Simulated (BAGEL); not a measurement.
# C4H7 (SMILES [CH2]/C=C\C) at UHF/cc-pVDZ (density fitting with qzvpp-jkfit)

Aim: the vertical ionisation energy of C4H7 at UHF/cc-pVDZ (density fitting with qzvpp-jkfit), from 2 runs. 

The results are computed with BAGEL 1.2.2.

**1. Starting point**

C4H7 has 11 atoms, charge 0, and is taken as a doublet. SMILES: `[CH2]/C=C\C`. The coordinates come from a GFN2-xTB relaxation.

Bond lengths: C1–C2 1.369 Å, C2–C3 1.382 Å, C3–C4 1.487 Å, C1–H5 1.075 Å, C1–H6 1.074 Å, C2–H7 1.083 Å, C3–H8 1.079 Å, C4–H9 1.090 Å, C4–H10 1.087 Å, C4–H11 1.093 Å. Some angles: C1–C2–C3 125.9°, C2–C3–C4 124.2°, C1–C2–H7 117.4°, C3–C2–H7 116.7°, C2–C1–H5 121.9°, C2–C1–H6 121.1°, C2–C3–H8 118.6°, C4–C3–H8 117.3°, C3–C4–H9 111.0°, C3–C4–H10 111.0°.

**2. The energy at UHF/cc-pVDZ (density fitting with qzvpp-jkfit)**

Input file calc.json:

```json
{ "bagel": [

{
  "title": "molecule",
  "basis": "cc-pvdz.json",
  "df_basis": "qzvpp-jkfit",
  "angstrom": true,
  "geometry": [
    { "atom": "C", "xyz": [   -0.403440,    1.595800,   -0.338920 ] },
    { "atom": "C", "xyz": [   -0.459790,    0.729200,    0.718940 ] },
    { "atom": "C", "xyz": [   -0.039500,   -0.586960,    0.711830 ] },
    { "atom": "C", "xyz": [    0.545850,   -1.270040,   -0.471870 ] },
    { "atom": "H", "xyz": [   -0.009580,    1.300750,   -1.294210 ] },
    { "atom": "H", "xyz": [   -0.751130,    2.608260,   -0.246530 ] },
    { "atom": "H", "xyz": [   -0.867740,    1.104130,    1.649980 ] },
    { "atom": "H", "xyz": [   -0.123830,   -1.160450,    1.622100 ] },
    { "atom": "H", "xyz": [   -0.076890,   -1.123100,   -1.354840 ] },
    { "atom": "H", "xyz": [    0.653630,   -2.336400,   -0.292380 ] },
    { "atom": "H", "xyz": [    1.532420,   -0.861190,   -0.704090 ] }
  ]
},
{
  "title": "uhf",
  "nopen": 1
},
{
  "title": "print",
  "file": "orbitals.molden",
  "orbitals": true
}

]}
```

The basis set cc-pVDZ is read from a file made from the Basis Set Exchange's data (not shown).

Command:

```
$ BAGEL_NUM_THREADS=1 BAGEL calc.json > calc.out
```

Standard output:

```text
* using 1 threads per process

  ===============================================================
  ===============================================================

  *** Geometry ***

  { "atom" : "C", "xyz" : [     -0.762391,      3.015625,     -0.640466 ] },
  { "atom" : "C", "xyz" : [     -0.868877,      1.377988,      1.358600 ] },
  { "atom" : "C", "xyz" : [     -0.074644,     -1.109194,      1.345164 ] },
  { "atom" : "C", "xyz" : [      1.031507,     -2.400028,     -0.891705 ] },
  { "atom" : "H", "xyz" : [     -0.018104,      2.458061,     -2.445702 ] },
  { "atom" : "H", "xyz" : [     -1.419430,      4.928897,     -0.465874 ] },
  { "atom" : "H", "xyz" : [     -1.639791,      2.086503,      3.118010 ] },
  { "atom" : "H", "xyz" : [     -0.234005,     -2.192933,      3.065325 ] },
  { "atom" : "H", "xyz" : [     -0.145301,     -2.122351,     -2.560277 ] },
  { "atom" : "H", "xyz" : [      1.235182,     -4.415156,     -0.552518 ] },
  { "atom" : "H", "xyz" : [      2.895854,     -1.627413,     -1.330537 ] },

  Number of auxiliary basis functions:      426

  Since a DF basis is specified, we compute 2- and 3-index integrals:
    o Being stored without compression. Storage requirement is 0.028 GB

  Number of basis functions:       91
  Number of electrons      :       31

    * METHOD: MOLECULE                             0.19

  *** Open-shell HF ***

  === Nuclear Repulsion ===
   111.8770026680

      * DIIS with orbital gradients will be used.

  === UHF iteration (cc-pvdz.json) ===
      0       -155.34907577          0.02759434           0.09
      1       -155.48791718          0.01063666           0.10
      2       -155.50821687          0.00424084           0.10
      3       -155.51286944          0.00093035           0.10
      4       -155.51546670          0.00023228           0.10
      5       -155.51643690          0.00017121           0.10
      6       -155.51695558          0.00009176           0.10
      7       -155.51708651          0.00004415           0.10
      8       -155.51710377          0.00001654           0.10
      9       -155.51710461          0.00000840           0.10
     10       -155.51710485          0.00000373           0.10
     11       -155.51710488          0.00000126           0.10
     12       -155.51710488          0.00000057           0.10
     13       -155.51710488          0.00000022           0.10
     14       -155.51710488          0.00000010           0.10
     15       -155.51710488          0.00000004           0.10
     16       -155.51710488          0.00000002           0.10
     17       -155.51710488          0.00000001           0.10
    * SCF iteration converged.

    * S^2 (UHF) is 0.9429

    * Permanent dipole moment:
           (   -0.041496,     0.084808,     0.018510) a.u.

    * METHOD: UHF                                  1.88

    * METHOD: PRINT                                0.01

  ===============================================================
```

It took 2.2 s on 1 thread of Arm Neoverse V2, shared host; peak memory 0.11 GiB.

**3. The singlet cation, same level**

Input file input.json:

```json
{ "bagel" : [

{
  "title" : "molecule",
  "basis" : "cc-pvdz.json",
  "df_basis" : "qzvpp-jkfit",
  "angstrom" : true,
  "geometry" : [
    { "atom" : "C", "xyz" : [   -0.403440,    1.595800,   -0.338920 ] },
    { "atom" : "C", "xyz" : [   -0.459790,    0.729200,    0.718940 ] },
    { "atom" : "C", "xyz" : [   -0.039500,   -0.586960,    0.711830 ] },
    { "atom" : "C", "xyz" : [    0.545850,   -1.270040,   -0.471870 ] },
    { "atom" : "H", "xyz" : [   -0.009580,    1.300750,   -1.294210 ] },
    { "atom" : "H", "xyz" : [   -0.751130,    2.608260,   -0.246530 ] },
    { "atom" : "H", "xyz" : [   -0.867740,    1.104130,    1.649980 ] },
    { "atom" : "H", "xyz" : [   -0.123830,   -1.160450,    1.622100 ] },
    { "atom" : "H", "xyz" : [   -0.076890,   -1.123100,   -1.354840 ] },
    { "atom" : "H", "xyz" : [    0.653630,   -2.336400,   -0.292380 ] },
    { "atom" : "H", "xyz" : [    1.532420,   -0.861190,   -0.704090 ] }
  ]
},
{
  "title" : "hf",
  "charge" : 1
},
{
  "title" : "print",
  "file" : "orbitals.molden",
  "orbitals" : true
}

]}
```

The basis set cc-pVDZ is read from a file made from the Basis Set Exchange's data (not shown).

Command:

```
$ BAGEL_NUM_THREADS=1 BAGEL input.json > input.out
```

Standard output:

```text
* using 1 threads per process

  ===============================================================
  ===============================================================

  *** Geometry ***

  { "atom" : "C", "xyz" : [     -0.762391,      3.015625,     -0.640466 ] },
  { "atom" : "C", "xyz" : [     -0.868877,      1.377988,      1.358600 ] },
  { "atom" : "C", "xyz" : [     -0.074644,     -1.109194,      1.345164 ] },
  { "atom" : "C", "xyz" : [      1.031507,     -2.400028,     -0.891705 ] },
  { "atom" : "H", "xyz" : [     -0.018104,      2.458061,     -2.445702 ] },
  { "atom" : "H", "xyz" : [     -1.419430,      4.928897,     -0.465874 ] },
  { "atom" : "H", "xyz" : [     -1.639791,      2.086503,      3.118010 ] },
  { "atom" : "H", "xyz" : [     -0.234005,     -2.192933,      3.065325 ] },
  { "atom" : "H", "xyz" : [     -0.145301,     -2.122351,     -2.560277 ] },
  { "atom" : "H", "xyz" : [      1.235182,     -4.415156,     -0.552518 ] },
  { "atom" : "H", "xyz" : [      2.895854,     -1.627413,     -1.330537 ] },

  Number of auxiliary basis functions:      426

  Since a DF basis is specified, we compute 2- and 3-index integrals:
    o Being stored without compression. Storage requirement is 0.028 GB

  Number of basis functions:       91
  Number of electrons      :       31

    * METHOD: MOLECULE                             0.18

  *** RHF ***

  === Nuclear Repulsion ===
   111.8770026680

      * DIIS with orbital gradients will be used.

  === RHF iteration (cc-pvdz.json) ===
      0       -155.13650788          0.01123385           0.05
      1       -155.24323548          0.00400488           0.05
      2       -155.25334714          0.00153266           0.04
      3       -155.25500084          0.00037172           0.04
      4       -155.25509376          0.00013618           0.04
      5       -155.25511944          0.00004002           0.05
      6       -155.25512150          0.00001092           0.04
      7       -155.25512168          0.00000466           0.05
      8       -155.25512172          0.00000149           0.04
      9       -155.25512172          0.00000043           0.04
     10       -155.25512172          0.00000017           0.04
     11       -155.25512172          0.00000006           0.05
     12       -155.25512172          0.00000003           0.05
     13       -155.25512172          0.00000001           0.05
    * SCF iteration converged.

    * Permanent dipole moment:
           (    0.049602,    -0.296362,     0.060543) a.u.

    * METHOD: HF                                   0.75

    * METHOD: PRINT                                0.01

  ===============================================================
```

Run time: 1.1 s. Hardware: 1 thread of Arm Neoverse V2, shared host; peak memory 0.11 GiB.

**4. Summary of results**

At UHF/cc-pVDZ (density fitting with qzvpp-jkfit):

```
                                          quantity          value
                        doublet C4H7: total energy  -155.51710 Eh
                       doublet C4H7: dipole moment         0.24 D
                                doublet C4H7: ⟨S²⟩          0.943
                      singlet cation: total energy  -155.25512 Eh
                       singlet cation: HOMO energy      -17.03 eV
                       singlet cation: LUMO energy       -5.59 eV
                     singlet cation: HOMO–LUMO gap       11.43 eV
vertical ionisation energy (to the singlet cation)       7.129 eV
```

In words: Removing an electron at fixed nuclei costs 7.13 eV (688 kJ/mol). Only the singlet of the ionised species was computed; a triplet could lie lower. ⟨S²⟩ (doublet C4H7) is 0.94 where a pure doublet has 0.75: the reference is spin-contaminated.
